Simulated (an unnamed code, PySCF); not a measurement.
Molecule: thionyl fluoride, sum formula SOF2, charge 0, multiplicity 1. SMILES: O=S(F)F
Geometry: optimised at B3LYP-D3(BJ)/def2-TZVP (unnamed code).


Property: enthalpy of formation at 298 K (from the atomisation energy, B3LYP-D3(BJ)/def2-TZVP harmonic zero-point and thermal terms from PySCF, and the atoms' enthalpies of formation in the G2/97 table; no spin-orbit terms, and no core term in the frozen-core levels), in kcal/mol. Cores are frozen in the correlated levels unless marked. Open shells are spin-unrestricted. Spin-orbit coupling is left out. No relativistic terms. The coupled-cluster limit lacks core correlation, which all-electron functionals hold. Basis-set limits of correlation are two-point, X^-3; Hartree-Fock from the larger set. [CCSD(T)-MP2]/basis is that difference in the basis named.

| level | program | enthalpy of formation at 298 K (kcal/mol) | minus last row |
|---|---|---|---|
| PBE-D4/def2-TZVPD | unnamed code + dftd4 | -168.1 | -26.0 |
| BLYP-D3(BJ)/def2-TZVPD | unnamed code + dftd3 | -150.9 | -8.8 |
| CAM-B3LYP-D4/def2-TZVPD | unnamed code + dftd4 | -139.5 | 2.6 |
| B2PLYP-D3(BJ)/def2-TZVPD | unnamed code + dftd3 | -136.6 | 5.5 |
| MP2/cc-pV(D+d)Z | unnamed code | -97.5 | 44.6 |
| CCSD(T)/aug-cc-pV(T+d)Z | unnamed code | -128.8 | 13.3 |
| RI-MP2/CBS(aug-cc-pV(T+d)Z,aug-cc-pV(Q+d)Z)+[CCSD(T)-MP2]/aug-cc-pV(T+d)Z | unnamed code | -142.1 | 0.0 |
